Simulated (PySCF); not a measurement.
Choosing a molecule for a target property.

Species are written as SMILES; each is one conformer at its optimised geometry, gas phase, non-relativistic unless stated. Electronic properties by PySCF.

Dipoles, sizes and rotational constants follow the conformer. The torsions of the flexible species, by atom-mapped SMILES:
- `[CH2:1]=[CH:2]/[CH:3]=[CH:4]/[C:5](=[CH2:6])[F:7]`: C1–C2–C3–C4 180°, C3–C4–C5–C6 180°
- `[CH3:1][C:2](=[O:3])[CH:4]=[C:5]([C:6]#[N:7])[C:8]#[N:9]`: C1–C2–C4–C5 -179°
- `[O:1]=[CH:2][c:3]1[cH:4][c:5]([Cl:6])[cH:7][cH:8][p:9]1`: O1–C2–C3–C4 180°
- `[O:1]=[CH:2][CH2:3]/[CH:4]=[CH:5]\[SiH2:6][SiH3:7]`: O1–C2–C3–C4 116°, C2–C3–C4–C5 92°, C4–C5–Si6–Si7 85°
- `[OH:1][CH2:2][CH2:3]/[C:4]([SiH3:5])=[CH:6]/[F:7]`: O1–C2–C3–C4 -59°, C2–C3–C4–Si5 60°, H–O1–C2–C3 -65°

The conformers of `[SiH3]O[SiH]1CC=CC1` aren't listed.

**Question.** Wanted: smallest rotational constant between 1 GHz and 30 GHz (GFN2-xTB) and HOMO–LUMO gap below 5 eV (B3LYP/def2-SVPD), at GFN2-xTB geometries. Which candidate meets both?
A. `C#C[C@@H]1CC[C@@H]1F`
B. `O=Cc1cc(Cl)ccp1`
C. `[C-]#[O+]`
D. `O=CC/C=C\[SiH2][SiH3]`
E. `C(=C\C(=C)F)/C=C`
F. `CC(=O)C=C(C#N)C#N`

**Answer.** E. Computed values:
```
              species  smallest rotational constant  HOMO–LUMO gap
      O=Cc1cc(Cl)ccp1                     0.573 GHz        4.25 eV
O=CC/C=C\[SiH2][SiH3]                     0.675 GHz        5.56 eV
    CC(=O)C=C(C#N)C#N                     0.826 GHz        4.10 eV
     C(=C\C(=C)F)/C=C                     1.047 GHz        4.47 eV
 C#C[C@@H]1CC[C@@H]1F                     1.812 GHz        7.69 eV
            [C-]#[O+]                    58.001 GHz        9.41 eV
```

**Question.** Wanted: static isotropic polarisability between 40 au and 84 au (B3LYP/def2-SVPD) and dipole moment above 2.8 D (B3LYP/def2-SVPD), at GFN2-xTB geometries. Which candidate meets both?
A. `[C-]#[O+]`
B. `O=CC/C=C\[SiH2][SiH3]`
C. `C=C/C=C/C(=C)F`
D. `c1pc(C=O)cc(c1)Cl`
E. `CC(=O)C=C(C#N)C#N`
F. `C(=C/F)(/[SiH3])CCO`
G. `[C@H]1(CC[C@@H]1F)C#C`

**Answer.** F. Computed values:
```csv
species,static isotropic polarisability,dipole moment
[C-]#[O+],13.0 au,0.12 D
[C@H]1(CC[C@@H]1F)C#C,67.2 au,2.17 D
C(=C/F)(/[SiH3])CCO,81.9 au,3.20 D
CC(=O)C=C(C#N)C#N,86.0 au,5.96 D
C=C/C=C/C(=C)F,92.4 au,1.53 D
O=CC/C=C\[SiH2][SiH3],111.6 au,2.63 D
c1pc(C=O)cc(c1)Cl,114.0 au,2.89 D
```

**Question.** Wanted: HOMO energy between -7.4 eV and -6.6 eV (B3LYP/def2-SVPD) and lowest singlet excitation above 4 eV (TDDFT B3LYP/def2-SVPD), at GFN2-xTB geometries. Which candidate meets both?
A. `[SiH3]O[SiH]1CC=CC1`
B. `O=Cc1cc(Cl)ccp1`
C. `[C-]#[O+]`
D. `CC(=O)C=C(C#N)C#N`
E. `C=C/C=C/C(=C)F`
F. `C#C[C@@H]1CC[C@@H]1F`

**Answer.** A. Computed values:
```csv
species,HOMO energy,lowest singlet excitation
[C-]#[O+],-10.50 eV,8.46 eV
CC(=O)C=C(C#N)C#N,-8.17 eV,2.77 eV
C#C[C@@H]1CC[C@@H]1F,-7.49 eV,6.45 eV
O=Cc1cc(Cl)ccp1,-7.21 eV,3.24 eV
[SiH3]O[SiH]1CC=CC1,-6.86 eV,6.12 eV
C=C/C=C/C(=C)F,-6.31 eV,4.74 eV
```

**Question.** Wanted: electronic spatial extent ⟨r²⟩ about the centre of nuclear charge between 400 bohr² and 900 bohr² (B3LYP/def2-SVPD) and lowest triplet excitation (Tamm–Dancoff) above 2.6 eV (TDA B3LYP/def2-SVPD), at GFN2-xTB geometries. Which candidate meets both?
A. `O=Cc1cc(Cl)ccp1`
B. `O=CC/C=C\[SiH2][SiH3]`
C. `C(=C\C(=C)F)/C=C`
D. `CC(=O)C=C(C#N)C#N`
E. `C#C[C@@H]1CC[C@@H]1F`
F. `[C-]#[O+]`

**Answer.** E. Computed values:
| species | electronic spatial extent ⟨r²⟩ about the centre of nuclear charge | lowest triplet excitation (Tamm–Dancoff) |
| --- | --- | --- |
| [C-]#[O+] | 40 bohr² | 5.96 eV |
| C#C[C@@H]1CC[C@@H]1F | 707 bohr² | 5.42 eV |
| C(=C\C(=C)F)/C=C | 1066 bohr² | 2.55 eV |
| CC(=O)C=C(C#N)C#N | 1295 bohr² | 2.40 eV |
| O=CC/C=C\[SiH2][SiH3] | 1736 bohr² | 3.53 eV |
| O=Cc1cc(Cl)ccp1 | 1762 bohr² | 2.66 eV |

Timing: 8 timed runs behind this (TDDFT B3LYP/def2-SVPD; inputs of 2 to 17 atoms) took 0.6 to 77 s of wall time each (median 50 s), on one thread of various Arm Neoverse and Intel Xeon processors (where recorded). Some hosts were shared with other jobs.
